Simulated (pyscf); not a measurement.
Four-centre exchange: ethylene (H₂C=CH₂) + hydrogen (H₂) -> ethylene (H₂C=CH₂) + hydrogen (H₂)

Gas phase, singlet surface, charge 0. Bonds broken: C1–H7, H3–H8. Bonds formed: C1–H3, H7–H8. Structures and frequencies: ωB97X-D3(BJ)/def2-SVP in PySCF.

Transition state (Å):

```xyz
8

C     -0.9622    -0.1122    -0.6222
C     -0.7793     0.4804     0.6232
H     -0.4487    -1.1765    -0.7187
H     -1.8685    -0.3301    -1.2017
H     -0.6441    -0.1340     1.5172
H     -0.5258     1.5408     0.7029
H     -0.3372     0.4042    -1.4874
H      0.2180    -0.7383    -1.7388
```

One imaginary mode, 1767i cm⁻¹; descent along it reached the two sides named.

| bond | change | reactant side (Å) | saddle | product side |
|---|---|---|---|---|
| C1–H7 | breaks | 1.095 | 1.186 | 3.2 |
| H3–H8 | breaks | 0.761 | 1.295 | 4.2 |
| C1–H3 | forms | 3.1 | 1.186 | 1.095 |
| H7–H8 | forms | 4.1 | 1.295 | 0.761 |

Electronic energies relative to the separated reactants (kJ/mol):

```csv
level,barrier,reaction energy,reverse barrier
ωB97X-D3(BJ)/def2-TZVP,420.4,0.0,420.4
PBE/def2-TZVP,333.0,0.0,333.0
r²SCAN/def2-TZVP,357.7,0.0,357.7
B3LYP-D3(BJ)/def2-TZVP,383.2,0.0,383.2
PBE0-D3(BJ)/def2-TZVP,368.2,0.0,368.2
M06-2X/def2-TZVP,412.0,0.0,412.0
ωB97M-D3(BJ)/def2-TZVP,409.1,0.0,409.1
HF/def2-TZVP,531.4,0.0,531.4
```

With ωB97M-D3(BJ)/def2-TZVP energies and thermal terms (ideal gas, 1 atm, RRHO with modes under 100 cm⁻¹ raised to 100, one conformer, R ln 2 for chiral ones without a mode under 150 cm⁻¹), in kJ/mol:

```tsv
T (K)	ΔH‡	ΔG‡	ΔH	ΔG
298	402.8	435.2	0.0	0.0
600	400.2	469.4	0.0	0.0
900	400.7	504.0	0.0	0.0
1200	402.4	538.3	0.0	0.0
```

The same reactants have a lower exit, to H₃C–CH₃ (barrier +345.8 kJ/mol at ωB97M-D3(BJ)/def2-TZVP, against +409.1 kJ/mol here). This is the saddle that the search found; another between the same sides may lie lower. A restricted solution here is unstable towards spin polarisation, so biradical character is likely and single-reference numbers are less safe.
